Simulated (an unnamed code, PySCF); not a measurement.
Species: C$_{2}$H$_{9}$NSi, charge 0, multiplicity 1. SMILES: CN(C)[SiH3]
Geometry: optimised at B3LYP-D3(BJ)/def2-TZVP (unnamed code).


Quantity: enthalpy of formation at 298 K (from the atomisation energy, B3LYP-D3(BJ)/def2-TZVP harmonic zero-point and thermal terms from PySCF, and the atoms' enthalpies of formation in the G2/97 table, which holds older values for B and Si; no spin-orbit terms, and no core term in the frozen-core levels), in kJ/mol. Cores are frozen in the correlated levels unless marked. Open shells are spin-unrestricted. No spin-orbit coupling. Non-relativistic. The coupled-cluster limit lacks core correlation, which all-electron functionals hold. CBS(X,Y): correlation extrapolated as X^-3; Hartree-Fock from the larger set. [CCSD(T)-MP2]/basis is that difference in the basis named.

| level | program | enthalpy of formation at 298 K (kJ/mol) |
|---|---|---|
| HF-D4/def2-TZVPD | PySCF + dftd4 | 1076.6 |
| PBE/def2-TZVPD | unnamed code | -41.5 |
| BLYP/def2-TZVPD | unnamed code | 40.0 |
| r2SCAN-D4/def2-TZVPD | unnamed code + dftd4 | -10.4 |
| PBE0/6-31G* | unnamed code | 14.1 |
| LC-wPBE-D4/def2-TZVPD | unnamed code + dftd4 | -23.8 |
| B2GP-PLYP-D4/def2-TZVPD | unnamed code + dftd4 | 36.9 |
| B2PLYP-D3(BJ)/def2-TZVPD | unnamed code + dftd3 | 15.9 |
| PBE-QIDH/def2-TZVPD | unnamed code | 34.4 |
| MP2/6-31G | unnamed code | 790.4 |
| MP2/aug-cc-pV(D+d)Z | unnamed code | 265.8 |
| RI-MP2/cc-pV(T+d)Z | unnamed code | 75.9 |
| SCS-MP2/cc-pV(T+d)Z | unnamed code | 44.6 |
| CCSD/aug-cc-pV(D+d)Z | unnamed code | 321.2 |
| RI-MP2/CBS(cc-pV(T+d)Z,cc-pV(Q+d)Z)+[CCSD(T)-MP2]/cc-pV(T+d)Z | unnamed code | -31.1 |
